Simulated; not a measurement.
System: H₄SiNO₂, charge 0, multiplicity 2. SMILES: N[Si](O)O
Geometry: optimised at B3LYP-D3(BJ)/def2-TZVP.

Wanted: enthalpy of formation at 298 K, in kcal/mol. Terms: six Cartesian d functions in 6-31G* and its kin unless marked 5d; dispersion terms only where a functional's name holds one; open shells spin-unrestricted; frozen cores in correlated levels; no spin-orbit coupling; non-relativistic. CBS marks a two-point X^-3 extrapolation of the correlation energy; Hartree-Fock from the larger set. First-principles rows: single points at B3LYP-D3(BJ) geometries, with unscaled harmonic terms from B3LYP/6-31G* at its own minima, enthalpies of formation by atomisation with measured atoms.

| species | coefficient | E at HF/6-31G*, Eh | E at PBE0/def2-TZVPD, Eh | H(298 K) - E, kcal/mol |
|---|---|---|---|---|
| N[Si](O)O | +1 | -495.48511 | -496.94561 | 38.36 |
| H atom | -4 | -0.49823 | -0.50104 | - |
| N atom | -1 | -54.38544 | -54.54388 | - |
| O atom | -2 | -74.78393 | -75.01925 | - |
| Si atom | -1 | -288.83179 | -289.24952 | - |

The atoms take no thermal term, since their enthalpies of formation at 0 K are used: the result is the sum of coefficient times E, plus the molecule's thermal term, plus number times (enthalpy of formation minus H(298) - H(0)) over the atoms. Measured values of the atoms (G2/97 table in ASE), kcal/mol:

```json
[
 {"atom": "H", "number": "4", "enthalpy of formation of the gas at 0 K": "51.63", "H(298) - H(0) of the element's standard state": "1.01"},
 {"atom": "N", "number": "1", "enthalpy of formation of the gas at 0 K": "112.53", "H(298) - H(0) of the element's standard state": "1.04"},
 {"atom": "O", "number": "2", "enthalpy of formation of the gas at 0 K": "58.99", "H(298) - H(0) of the element's standard state": "1.04"},
 {"atom": "Si", "number": "1", "enthalpy of formation of the gas at 0 K": "106.60", "H(298) - H(0) of the element's standard state": "0.76"}
]
```

Coupled cluster is a level with limits of its own, used here on species with T1 under 0.025 (0.045 for open shells) and stable references: CCSD(T)/CBS(cc-pV(T+d)Z,cc-pV(Q+d)Z). Value to compare with, CCSD(T)/CBS(cc-pV(T+d)Z,cc-pV(Q+d)Z): -135.6 kcal/mol. 1 Eh = 627.5095 kcal/mol.

Compute it at each level from the table, and compare with CCSD(T)/CBS(cc-pV(T+d)Z,cc-pV(Q+d)Z).


- HF/6-31G*: the sum of coefficient times E is -0.70710 Eh, or -443.71 kcal/mol; the thermal terms add 38.36; the atoms' measured terms add 535.71. Result: 130.4 kcal/mol. Its difference against CCSD(T)/CBS(cc-pV(T+d)Z,cc-pV(Q+d)Z) is 266.0 kcal/mol.
- PBE0/def2-TZVPD: the sum of coefficient times E is -1.10955 Eh, or -696.25 kcal/mol; the thermal terms add 38.36; the atoms' measured terms add 535.71. Result: -122.2 kcal/mol. Its difference against CCSD(T)/CBS(cc-pV(T+d)Z,cc-pV(Q+d)Z) is 13.4 kcal/mol.
